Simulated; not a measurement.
An input meant for the cluster Si₂Cl (charge 0, quartet; scaled by 1.05; with a point charge).

```yaml
crystal:
  periodic: [true, true, true]
  atoms:
    - {symbol: Si, position_ang: [-0.002330, 0.005924, -0.033021]}
    - {symbol: Si, position_ang: [0.127257, -0.396267, 2.170247]}
    - {symbol: Cl, position_ang: [-0.124927, 0.390343, -2.137226]}
basis:
  gaussian: {orbitals: x2c-TZVPPall, point_charges: [{charge: -1.00, position_ang: [4.671, 0.668, -0.488]}]}
magnetization: {spin_polarized: true, initial_magnetization: 3}
hamiltonian: {xc: {name: PBE0}, dispersion: d4}
output: {forces: true}
```

```sh
$ dft run in.yaml --threads 4 --pin off --events-out ev --progress --plain --max-ram 3916MiB
```

Shortened log:

```
Error: YAML parse error: error: line 2 column 3: crystal: missing field `lattice` (a structure is typed as `lattice` and `atoms`, a molecule's as `atoms` in Å alone, or read from a run's directory, `checkpoint`)
 --> <input>:2:3
1 | crystal:
2 |   periodic: [true, true, true]
3 |   atoms:
4 |     - {symbol: Si, position_ang: [-0.002330, 0.005924, -0.033021]}
```

In this input the species is marked periodic without a cell. The program refused the input.

Timing: the calculation behind this (3 atoms in its input) lasted 0.05 s of wall time on 4 threads of Arm Neoverse V1. The host was shared, so the time is rough. The program was a development build.
